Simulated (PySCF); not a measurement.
PySCF input:

```python
from pyscf import gto, scf, dft

mol = gto.M(
    atom='''
    O    -1.03161242   -0.43547658   -0.01906221
    C     0.00415137    0.42058817    0.00392352
    O     1.15861150    0.10574915    0.01788813
    H    -0.66969788   -1.33749408   -0.02206250
    H    -0.37120299    1.45178455    0.00791402
    ''',
    basis='def2-tzvpd',
    charge=0,
    spin=0,
    verbose=4,
)

mf = dft.RKS(mol, xc='bp86').density_fit(auxbasis='def2-universal-jkfit')
mf.grids.level = 3
mf.conv_tol = 1e-9
mf.max_cycle = 100
mf.max_memory = 1500
mf.kernel()
if not mf.converged:
    mf = mf.newton()
    mf.kernel(mf.make_rdm1())
mf.analyze()
```

### Question
What final total energy does it print?

### Answer
-189.85368 Eh (BP86/def2-TZVPD).
